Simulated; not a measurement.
## C$_{2}$H⁺, triplet in cc-pVDZ: errors against UCCSDTQ

Geometry: that of the C2H, doublet, kept fixed.

```csv
atom,x (Å),y (Å),z (Å)
C,0.0000,0.0000,0.0447
C,0.0000,0.0000,-1.1555
H,0.0000,0.0000,1.1107
```

Basis cc-pVDZ. Only valence electrons are correlated (noble-gas cores frozen), which leaves 8 electrons in 31 orbitals. R marks a restricted (for open shells ROHF) determinant, U an unrestricted one. Active spaces: valence = (8e, 9o) chosen from the atoms' valence shells.

Full CI isn't at hand for all of this; UCCSDTQ serves as the reference, and is uncertain by about the last step of the cluster series. The frozen core follows each run's orbitals, which can shift R against U totals by a few meV.

Unrestricted rows (U) aren't spin-pure: their determinants' ⟨S²⟩ exceeds S(S+1) by up to 0.14, so they mix in states of higher spin.

- UHF ⟨S²⟩: 2.141
- T1 diagnostic (RCCSD): 0.0250
- largest doubles amplitude (RCCSD): 0.114
- T1 diagnostic (UCCSD): 0.0422

Q: From what is known of these methods and the diagnostics, rank them by the size of their error in total energy against UCCSDTQ in cc-pVDZ, smallest first (an estimate: the text doesn't fix the numbers).
A. RHF
B. CASSCF (valence space)
C. RCCSD
D. RCCSDT
E. RMP2

A: D (1.5 kJ/mol), C (20.9 kJ/mol), E (89.9 kJ/mol), B (244.1 kJ/mol), A (532.1 kJ/mol).

All errors are against UCCSDTQ in cc-pVDZ. Within each family the higher level lies nearer, as is usual though not guaranteed.

Natural occupations of CASSCF (valence space) about the gap: 1.981 1.977 1.920 1.000 0.982 0.080 0.027 0.021 0.012; effectively unpaired electrons, Σ n²(2−n)², 2.05.

Cost: 122 timed runs behind this (inputs of 3 atoms) took 0.22 to 42 s of wall time each (median 2.3 s), on 1 to 2 threads of AMD EPYC 7R13, plus one NVIDIA H100 GPU for 12 of the runs. Among them: CCSD(T)/cc-pVDZ (12 runs), 1.6 to 4.8 s each on one thread; CCSDT(Q)/cc-pVDZ (12 runs), 5.5 to 20 s each on one thread; CCSDTQ/cc-pVDZ (12 runs), 7.5 to 42 s each on one NVIDIA H100 GPU, with 2 threads. This isn't a like-for-like benchmark. The hosts and some GPUs were shared, so the times are rough. The program was a development build.
